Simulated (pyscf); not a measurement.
`[OH][PH2]` + `[GeH4]` → `[PH2][GeH3]` + `[OH2]`, a four-centre exchange (singlet surface; O–P, Ge–H broken, Ge–P, H–O formed). PySCF, gas phase, ωB97X-D3(BJ)/def2-SVP geometries. MP2 and CC: frozen core, UHF for open shells. ΔMP2 is the change of the MP2 total energy from the triple- to the quadruple-zeta basis. Energies in kJ/mol from the separated reactants.

Small-basis levels: PySCF, no dispersion term, spherical d functions. AM1 to PM7: differences of heats of formation from MOPAC, which are fitted to 298 K values and so differ in kind from electronic energies by zero-point and thermal terms. GFN2-xTB: tblite. Cost: rough CPU time at the saddle relative to B3LYP/6-31G*+LANL2DZ, from one job on a shared machine.

| level | barrier | reaction energy | cost |
|---|---|---|---|
| MP2/6-31G*+LANL2DZ | 250.6 | -28.9 | 0.09 |
| PBE/6-31G*+LANL2DZ | (withheld) | -35.1 | 1 |
| B3LYP/STO-3G | 231.4 | -5.3 | 0.8 |
| B3LYP/6-31G*+LANL2DZ | 215.6 | -23.5 | 1 |
| M06-2X/6-31G*+LANL2DZ | (withheld) | -30.8 | 2 |
| GFN2-xTB | 242.4 | +42.0 | – |
| PM7 | 16.2 | -230.5 | – |
| CCSD(T)/def2-TZVPP + ΔMP2(QZVPP) | (withheld) | -45.5 | – |

Q: Complete the blanks.

A: 
- PBE/6-31G*+LANL2DZ, barrier: 166.1
- M06-2X/6-31G*+LANL2DZ, barrier: 216.4
- CCSD(T)/def2-TZVPP + ΔMP2(QZVPP), barrier: 228.1

Against the last row the barrier runs from -211.9 (PM7) to +22.5 kJ/mol (MP2/6-31G*+LANL2DZ). CCSD(T)/def2-TZVPP + ΔMP2(QZVPP) has limits of its own. One saddle was located; it need not be the lowest between these sides. The CCSD(T) − MP2 part came from the unnamed code, without density fitting, on the same reference. The frozen core leaves the outer d or s,p core shells of the metals and heavy elements correlated in the MP2 and CC values, and def2-TZVPP describes them poorly, which can shift differences by a few kcal/mol. In the def2 sets elements up to Kr have no core potential.
